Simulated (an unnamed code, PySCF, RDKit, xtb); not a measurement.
Dimer: C2H4 (SMILES C=C) (first 6 atoms) with C2H2 (SMILES C#C); geometry from B3LYP-D3(BJ)/def2-TZVP, rigid monomers moved along the line of their centres of mass till C2···H9 is 3.87 Å.
(charge 0, multiplicity 1):
```json
[
 {"atom": "C", "x (Å)": "-0.7172", "y (Å)": "-0.1881", "z (Å)": "-0.1177"},
 {"atom": "C", "x (Å)": "0.6038", "y (Å)": "-0.0871", "z (Å)": "-0.1616"},
 {"atom": "H", "x (Å)": "-1.3570", "y (Å)": "0.6850", "z (Å)": "-0.1639"},
 {"atom": "H", "x (Å)": "-1.2126", "y (Å)": "-1.1480", "z (Å)": "-0.0357"},
 {"atom": "H", "x (Å)": "1.2435", "y (Å)": "-0.9603", "z (Å)": "-0.1174"},
 {"atom": "H", "x (Å)": "1.0992", "y (Å)": "0.8726", "z (Å)": "-0.2454"},
 {"atom": "C", "x (Å)": "0.1005", "y (Å)": "0.2441", "z (Å)": "4.7241"},
 {"atom": "C", "x (Å)": "0.1430", "y (Å)": "0.3429", "z (Å)": "5.9167"},
 {"atom": "H", "x (Å)": "0.0628", "y (Å)": "0.1567", "z (Å)": "3.6630"},
 {"atom": "H", "x (Å)": "0.1808", "y (Å)": "0.4303", "z (Å)": "6.9750"}
]
```

Interaction energies are E(AB) − E(A) − E(B) at the monomers' geometry in the complex; basis-set methods are counterpoise corrected. Rows marked so take none.

Frozen-core correlation. CBS: X⁻³ extrapolation of the correlation energy, Hartree–Fock from the larger set. Rows in 6-31G* carry no dispersion term and start afresh at each structure (6-31G* with six Cartesian d functions).

Programs: the unnamed code with Gaussian orbitals; PySCF for 6-31G* rows, the dispersion terms; RDKit for the force fields; xtb for the GFN methods.

```tsv
level	interaction energy (kcal/mol)
MMFF94	-0.40
GFN1-xTB	-0.25
HF/6-31G* (no counterpoise)	-0.86
PBE0/def2-TZVPPD	-0.55
PBE0-D3(BJ)/def2-TZVPPD	-0.78
M06-2X/6-31G* (no counterpoise)	-0.89
MP2/aug-cc-pVTZ	-0.69
MP2/CBS(aug-cc-pVDZ, aug-cc-pVTZ)	-0.70
CCSD(T)/aug-cc-pVDZ	___
```

Fill in the missing entries.


- CCSD(T)/aug-cc-pVDZ, interaction energy (kcal/mol): -0.63
